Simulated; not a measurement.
System: bcc Mo. Method: r²SCAN (PAW).

Settings: plane-wave cutoff 600 eV, 28×28×28 k mesh, Fermi–Dirac smearing of 0.0886 eV (chosen automatically), no spin polarisation, scalar-relativistic PAW data made under PBE.

Computed at the level's own relaxed cell.

Hill averages of the elastic tensor: K = 272.0 GPa, G = 124.7 GPa. Volume 15.643 Å³/atom, mean atomic mass 95.940 u.

### Question
Work out the density, the sound velocities of a polycrystal and the elastic Debye temperature, and Pugh's ratio at this level.

### Answer
ρ = 1.66054 × 95.940/15.643 = 10.184 g/cm³. v_l = √[(K + 4G/3)/ρ] = 6.560 km/s and v_t = √(G/ρ) = 3.499 km/s. The mean follows from 3/v_m³ = 1/v_l³ + 2/v_t³: v_m = 3.909 km/s. Θ_D = (ħ/k_B) v_m (6π²/V)^(1/3) = 76.38 K Å s/km × 3.909 × 1.5585 Å⁻¹ = 465 K, counting all atoms of the cell. K/G = 2.18, to be set beside Pugh's rough bound of 1.75 between brittle and ductile metals.

Note: shear constants of such metals converge slowly with the k mesh.

The program is a quantum-chemistry and plane-wave code.
